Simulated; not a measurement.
CHCl3, charge -1, doublet, at the geometry of the source list (a state made from the parent by changing its charge; the spin is typed, not shown lowest) (a gas-phase anion, which may not be bound at this level). Base run: MP2/STO-3G.

Here is a job for the program.
Input:
```yaml
crystal:
  periodic: [false, false, false]
  atoms:
    - {symbol: Cl, position_ang: [-0.80000000, 1.48110000, -0.43510000]}
    - {symbol: C, position_ang: [0.00290000, 0.00110000, 0.11580000]}
    - {symbol: Cl, position_ang: [-0.90250000, -1.42970000, -0.40560000]}
    - {symbol: Cl, position_ang: [1.66890000, -0.06370000, -0.48340000]}
    - {symbol: H, position_ang: [0.03060000, 0.01120000, 1.20840000]}
basis:
  gaussian:
    orbitals: STO-3G
total_charge: -1
magnetization: {spin_polarized: true, initial_magnetization: 1}
correlation: {method: mp2}
```

Variants of this job, named by their change:

| change | basis functions | E (Eh) | MP2 correlation (Eh) | core-seconds (rough) | outcome |
|---|---|---|---|---|---|
| base | 33 | -1401.53685 | -0.05786 | 0.9 | converged |
| basis = def2-TZVPD | - | - | - | - | cut at the time limit |
| basis = 6-31G | 50 | -1416.92033 | -0.21862 | 1 | converged |
| basis = 6-31G* | [?] | [?] | [?] | 2 | converged |
| basis = 6-31G** | 77 | -1417.33264 | -0.54391 | 3 | converged |
| basis = 6-31+G* | 90 | -1417.36049 | -0.55532 | 20 | converged |
| basis = 6-311G** | 105 | -1417.46830 | -0.58610 | 4 | converged |
| basis = def2-SVPD | 109 | -1417.02680 | -0.61947 | 10 | converged |
| basis = 6-311++G** | 122 | -1417.49734 | -0.57521 | 10 | converged |
| basis = 6-311+G(2d,p) | 138 | -1417.54105 | -0.63887 | 80 | converged |
| basis = pcseg-2 | 146 | -1417.62928 | -0.72888 | 20 | converged |
| basis = def2-TZVP | [?] | [?] | [?] | 8 | converged |
| basis = aug-cc-pVTZ | [?] | [?] | [?] | 50 | converged |

Problem. What belongs in the gaps?

Solution. 
- basis = 6-31G*, basis functions: 74
- basis = 6-31G*, E (Eh): -1417.32433
- basis = 6-31G*, MP2 correlation (Eh): -0.53709
- basis = def2-TZVP, basis functions: 148
- basis = def2-TZVP, E (Eh): -1417.65072
- basis = def2-TZVP, MP2 correlation (Eh): -0.75762
- basis = aug-cc-pVTZ, basis functions: 219
- basis = aug-cc-pVTZ, E (Eh): -1417.73520
- basis = aug-cc-pVTZ, MP2 correlation (Eh): -0.76348

Totals compare only among sets that treat the same electrons; sets with core potentials leave the core out.

A gas-phase anion may not be bound at this level; its values then depend on the basis.
